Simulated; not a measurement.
PbS (rock salt, Fm-3m), r²SCAN (plane waves, PAW), all energies at zero smearing, with the estimated change up to a 700 eV cutoff added, with one set of potentials and settings (totals compare only within such a set). Cell of 4 atoms (2 Pb, 2 S): -25656.009 eV.

```tsv
element	reference phase	E (eV/atom)
Pb	Fm-3m, 1 atoms in the cell	-11920.8594
S	P2/c, 32 atoms in the cell	-905.8156
```

Formation energy per atom, worked out: (-25656.009 − 2×(-11920.8594) − 2×(-905.8156))/4 = -0.665 eV/atom (-64 kJ per mol of atoms), at 0 K, without zero-point energy or fitted corrections.

Measured, for comparison: ΔH_f (eV/atom) -0.51 [room temperature; 298 K; as given in McBride, Gordon, Reno, NASA TM-4513 (1993)] against -0.66. The calculation is for a static lattice.

The r²SCAN relaxation kept the symmetry of its start. The references are the lowest solids computed at this level, not always the standard phases. Scalar-relativistic: spin–orbit coupling is off unless named, which matters more the heavier the elements.

Potentials: the later of the program's two PAW sets.
